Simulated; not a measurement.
Input file:

```yaml
crystal:
  periodic: [false, false, false]
  atoms:
    - { symbol: S, position_ang: [-1.5555, 0.2281, -0.9376] }
    - { symbol: C, position_ang: [-0.0166, 0.5555, -0.336] }
    - { symbol: C, position_ang: [0.7655, -0.55, 0.2625] }
    - { symbol: O, position_ang: [0.1922, 0.4267, 1.0814] }
    - { symbol: H, position_ang: [-2.1723, -0.0754, 0.1982] }
    - { symbol: H, position_ang: [0.527, 1.3862, -0.8092] }
    - { symbol: H, position_ang: [0.51003, 0.60899, 2.0011] }
    - { symbol: H, position_ang: [0.4476, -1.5448, 0.2606] }
basis:
  gaussian: { orbitals: def2-SVP }
hamiltonian:
  xc: pbe
  dispersion: d4
relax:
  f_tol: 0.02
  max_steps: 50
```

Run as:

```bash
$ dft run input.yaml --threads 1 --pin off --max-ram 2048MiB --backend cpu --events-out ev --progress --plain --runs-dir out
```

Hardware: 1 thread of Arm Neoverse V2, with other jobs on the host.

Roughly how long does this run take, and how much memory?

27 s, with a peak of 0.25 GiB, for 12 ionic steps.
